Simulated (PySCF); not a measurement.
**[PH4]+ (SMILES [PH4+]): CCSDT(Q)/STO-6G**

Aim: the energy change on altering one bond length of [PH4]+ at CCSDT(Q)/STO-6G, from 2 runs. Input form: a Python script.

Program for the calculation: PySCF 2.14.0.

15 further runs of the same task are left out: 2 that didn't finish, 13 set aside as unsound or not needed.

**1. The molecule**

[PH4]+: 5 atoms, total charge +1, spin state singlet. SMILES: `[PH4+]`. Geometry: relaxed at GFN2-xTB.

Bond lengths: P1–H2 1.375 Å, P1–H3 1.375 Å, P1–H4 1.375 Å, P1–H5 1.375 Å. Angles: H2–P1–H3 109.5°, H2–P1–H4 109.5°, H2–P1–H5 109.5°, H3–P1–H4 109.5°, H3–P1–H5 109.5°, H4–P1–H5 109.5°.

**2. A single-point energy at CCSDT(Q)/STO-6G**

Contents of run.py:

```python
from pyscf import gto, cc

mol = gto.Mole()
mol.atom = '''
P     -0.000038     0.000000     0.000094
H      2.565228    -0.115897     0.397693
H     -1.166566    -1.920056     1.305820
H     -0.494844    -0.252751    -2.538545
H     -0.903762     2.288723     0.834938
'''
mol.basis = 'sto-6g'
mol.max_memory = 1860
mol.charge = 1
mol.spin = 0
mol.verbose = 3
mol.unit = 'bohr'
mol.build()

mf = mol.RHF()
mf.conv_tol = 1e-10
mf.kernel()
if not mf.converged:
    mf = mf.newton().run(mf.mo_coeff, mf.mo_occ)

mycc = cc.CCSDT(mf, frozen=5)
mycc.kernel()
e_bracket, e_q = mycc.ccsdt_q()
e_final = mycc.e_tot + e_q
print('E = %.10f Eh' % e_final)
```

Command:

```sh
OMP_NUM_THREADS=1 python run.py
```

The log of the run:

```text
converged SCF energy = -341.662807875133
_make_eris_incore_RCCSDT

WARN: A large `blksize` is being used, which may cause large memory consumption
      for storing contraction intermediates. If memory is sufficient, consider using
      `pyscf.cc.rccsdt_highm.RCCSDT` instead.

WARN: A large `blksize_oovv` is being used, which may cause large memory consumption
      for storing contraction intermediates. If memory is sufficient, consider using
      `pyscf.cc.rccsdt_highm.RCCSDT` instead.

WARN: A large `blksize_oooo` is being used, which may cause large memory consumption
      for storing contraction intermediates. If memory is sufficient, consider using
      `pyscf.cc.rccsdt_highm.RCCSDT` instead.

RCCSDT converged
E(RCCSDT) = -341.7338295473776   E_corr = -0.07102167224486082
E_corr(same-spin) = -0.000339129930395924
E_corr(oppo-spin) = -0.0706825423144649
_make_eris_incore_RCCSDT
E = -341.7338410556 Eh
```

It took 0.8 s on 1 thread of Arm Neoverse V1, shared host; peak memory 0.14 GiB.

**3. The distorted shape, same level**

Contents of job.py:

```python
from pyscf import gto, scf, cc

mol = gto.M(
    atom='''
P    0.052343   0.026747   0.268701
H    1.409823  -0.034583   0.479101
H   -0.564957  -0.989303   0.959661
H   -0.261860  -0.133750  -1.343340
H   -0.425887   1.237887   0.710481
''',
    verbose=4,
    charge=1,
    basis='sto-6g',
    spin=0,
    max_memory=1860,
)

calc0 = scf.RHF(mol)
calc0.conv_tol = 1e-10
calc0.kernel()
if not calc0.converged:
    calc0 = calc0.newton().run(calc0.mo_coeff, calc0.mo_occ)

mycc = cc.CCSDT(calc0, frozen=5)
mycc.kernel()
e_bracket, e_q = mycc.ccsdt_q()
e_final = mycc.e_tot + e_q
print(f'total energy: {e_final:.8f} hartree')
```

Command:

```sh
OMP_NUM_THREADS=1 python job.py
```

The log of the run:

```text
PySCF version 2.14.0

[INPUT] num. atoms = 5
[INPUT] num. electrons = 18
[INPUT] charge = 1
[INPUT] spin (= nelec alpha-beta = 2S) = 0
[INPUT] symmetry False subgroup None
[INPUT] Mole.unit = angstrom
[INPUT] Symbol           X                Y                Z      unit          X                Y                Z       unit  Magmom
[INPUT]  1 P      0.052343000000   0.026747000000   0.268701000000 AA    0.098913934538   0.050544504654   0.507771299397 Bohr   0.0
[INPUT]  2 H      1.409823000000  -0.034583000000   0.479101000000 AA    2.664179354113  -0.065352398566   0.905369676005 Bohr   0.0
[INPUT]  3 H     -0.564957000000  -0.989303000000   0.959661000000 AA   -1.067614002156  -1.869511724211   1.813496462426 Bohr   0.0
[INPUT]  4 H     -0.261860000000  -0.133750000000  -1.343340000000 AA   -0.494843682979  -0.252750869161  -2.538544692173 Bohr   0.0
[INPUT]  5 H     -0.425887000000   1.237887000000   0.710481000000 AA   -0.804809790013   2.339267403159   1.342614506707 Bohr   0.0

nuclear repulsion = 23.4762760781139
number of shells = 9
number of NR pGTOs = 78
number of NR cGTOs = 13
basis = sto-6g
ecp = {}

******** <class 'pyscf.scf.hf.RHF'> ********
method = RHF
initial guess = minao
damping factor = 0
level_shift factor = 0
DIIS = <class 'pyscf.scf.diis.CDIIS'>
diis_start_cycle = 1
diis_space = 8
diis_damp = 0
SCF conv_tol = 1e-10
SCF conv_tol_grad = None
SCF max_cycles = 50
direct_scf = True
direct_scf_tol = 1e-13
Set gradient conv threshold to 1e-05
Initial guess from minao.
init E= -341.41340588846
  HOMO = -0.413557352121419  LUMO = 0.225923946446976  gap/eV = 17.40117
cycle= 1 E= -341.621078515177  delta_E= -0.208  |g|= 0.141  |ddm|= 2.03
  HOMO = -0.768910931003445  LUMO = 0.0260305106814145  gap/eV = 21.63146
cycle= 2 E= -341.630288874348  delta_E= -0.00921  |g|= 0.0228  |ddm|= 0.273
  HOMO = -0.757202646903396  LUMO = 0.0344020148135042  gap/eV = 21.54066
cycle= 3 E= -341.630427657854  delta_E= -0.000139  |g|= 0.00279  |ddm|= 0.0302
  HOMO = -0.757637767711762  LUMO = 0.0343064779869092  gap/eV = 21.54990
cycle= 4 E= -341.630431708462  delta_E= -4.05e-06  |g|= 0.000353  |ddm|= 0.00583
  HOMO = -0.757673729458278  LUMO = 0.0343130713992869  gap/eV = 21.55106
cycle= 5 E= -341.630431774675  delta_E= -6.62e-08  |g|= 6.03e-06  |ddm|= 0.000841
  HOMO = -0.757671166061924  LUMO = 0.0343205938516353  gap/eV = 21.55119
cycle= 6 E= -341.630431774697  delta_E= -2.26e-11  |g|= 6.58e-07  |ddm|= 1.53e-05
  HOMO = -0.757670782110282  LUMO = 0.034320864407231  gap/eV = 21.55119
Extra cycle  E= -341.630431774698  delta_E= -2.27e-13  |g|= 1.55e-07  |ddm|= 1.53e-06
converged SCF energy = -341.630431774698

******** <class 'pyscf.cc.rccsdt.RCCSDT'> ********
RCCSDT nocc = 4, nmo = 8
Allocating only the i<=j<=k part of the T3 amplitude in memory
frozen orbitals 5
max_cycle = 50
conv_tol = 1e-07
conv_tol_normt = 1e-06
diis with the T3 amplitude
diis_space = 6
diis_start_cycle = 0
diis_start_energy_diff = 1e+09
einsum_backend: numpy
_make_eris_incore_RCCSDT
blksize  4    blksize_oovv  4    blksize_oooo  4    blksize_vvvv  1

WARN: A large `blksize` is being used, which may cause large memory consumption
      for storing contraction intermediates. If memory is sufficient, consider using
      `pyscf.cc.rccsdt_highm.RCCSDT` instead.

WARN: A large `blksize_oovv` is being used, which may cause large memory consumption
      for storing contraction intermediates. If memory is sufficient, consider using
      `pyscf.cc.rccsdt_highm.RCCSDT` instead.

WARN: A large `blksize_oooo` is being used, which may cause large memory consumption
      for storing contraction intermediates. If memory is sufficient, consider using
      `pyscf.cc.rccsdt_highm.RCCSDT` instead.

Approximate memory usage estimate
    T3 memory                10.0 KB
    R3 memory                10.0 KB
    Symmetrized T3 memory    10.0 KB
    ERIs memory              32.0 KB
    T1-ERIs memory           32.0 KB
    Intermediates memory     32.0 KB
    Block workspace          64.0 KB
    T3 einsum buffer         64.0 KB
Total estimated memory        254 KB
Init t2, MP2 energy = -341.683501781887  E_corr(MP2) -0.053070007189
Init E_corr(RCCSDT) = -0.0530700071894574
cycle =  1  E_corr(RCCSDT) = -0.070556320295  dE = -1.748631310518e-02  norm(d tamps) = 5.85653684e-02
cycle =  2  E_corr(RCCSDT) = -0.077073699564  dE = -6.517379269441e-03  norm(d tamps) = 2.33100039e-02
cycle =  3  E_corr(RCCSDT) = -0.081452850285  dE = -4.379150721136e-03  norm(d tamps) = 9.84055080e-03
cycle =  4  E_corr(RCCSDT) = -0.081528013512  dE = -7.516322716430e-05  norm(d tamps) = 1.16643414e-03
cycle =  5  E_corr(RCCSDT) = -0.081542144862  dE = -1.413135009121e-05  norm(d tamps) = 2.02054712e-04
cycle =  6  E_corr(RCCSDT) = -0.081540600459  dE =  1.544403192569e-06  norm(d tamps) = 4.04939617e-05
cycle =  7  E_corr(RCCSDT) = -0.081541800417  dE = -1.199957516185e-06  norm(d tamps) = 8.39110452e-06
cycle =  8  E_corr(RCCSDT) = -0.081541905336  dE = -1.049187095814e-07  norm(d tamps) = 2.00020331e-06
cycle =  9  E_corr(RCCSDT) = -0.081541866764  dE =  3.857175799593e-08  norm(d tamps) = 5.95487771e-07
RCCSDT converged
E(RCCSDT) = -341.7119736414613   E_corr = -0.08154186676374595
E_corr(same-spin) = -0.000434877593984799
E_corr(oppo-spin) = -0.0811069891697612
_make_eris_incore_RCCSDT
[Q] correction = -1.288954518149e-05    (Q) correction = -2.104848643311e-05
total energy: -341.71199469 hartree
```

Wall time 0.72 s (1 thread of Arm Neoverse V1, shared host); peak memory 0.13 GiB.

**4. Outcome**

At CCSDT(Q)/STO-6G, 5 core orbitals frozen:

| quantity | value |
| --- | --- |
| first shape: total energy | -341.73384 Eh |
| first shape: HOMO energy (Hartree–Fock orbitals) | -22.62 eV |
| first shape: LUMO energy (Hartree–Fock orbitals) | 4.78 eV |
| first shape: HOMO–LUMO gap (Hartree–Fock orbitals) | 27.40 eV |
| first shape: correlation energy (5 core orbitals frozen) | -71.0 mEh |
| first shape: T1 diagnostic | 0.001 |
| distorted shape: total energy | -341.71199 Eh |
| distorted shape: HOMO energy (Hartree–Fock orbitals) | -20.62 eV |
| distorted shape: LUMO energy (Hartree–Fock orbitals) | 0.93 eV |
| distorted shape: HOMO–LUMO gap (Hartree–Fock orbitals) | 21.55 eV |
| distorted shape: correlation energy (5 core orbitals frozen) | -81.6 mEh |
| distorted shape: T1 diagnostic | 0.004 |
| energy change with the P1–H4 bond stretched from 1.375 to 1.650 Å | 0.594 eV |

**Reading.** With the P1–H4 bond stretched from 1.375 to 1.650 Å the energy rises by 0.59 eV (57.4 kJ/mol). The first shape isn't relaxed at this level, so the change isn't measured from a minimum. The minimal basis adds a large error of its own. Mulliken charges (distorted shape) of the mean-field density run from +0.06 on H2 to +0.67 on P1.
